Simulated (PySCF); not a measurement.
PySCF was given this input:
```python
from pyscf import gto, scf, dft

mol = gto.Mole()
mol.atom = '''
    C    -0.01669866   -0.14473260    2.05451619
    C    -0.00572650   -0.05021694    0.70569704
    C     0.00420741    0.03413279   -0.51310411
    C     0.01585773    0.13725248   -1.95067878
    H    -0.94506085   -0.19981979    2.59400011
    H     0.90273351   -0.16585290    2.61141141
    H    -0.00059800    1.18728795   -2.25276024
    H     0.91722312   -0.32377874   -2.35724285
    H    -0.86013765   -0.35645090   -2.37399048
'''
mol.basis = '3-21g'
mol.charge = 2
mol.spin = 1
mol.verbose = 4
mol.build()

mf = dft.UKS(mol)
mf.xc = 'b3lyp'
mf.kernel()
mf.analyze()
```

**Question.** Predict the HOMO energy from B3LYP/3-21G (PySCF).

**Answer.** -22.05 eV

**Question.** What is the computed nuclear repulsion energy (B3LYP/3-21G)?

**Answer.** 94.5882 Eh

**Question.** Give the total energy at the level B3LYP/3-21G.

**Answer.** -153.5806 Eh

**Question.** Give the number of basis functions at the level B3LYP/3-21G.

**Answer.** 46

These values belong to the state on which the SCF converged, which isn't shown to be the lowest.
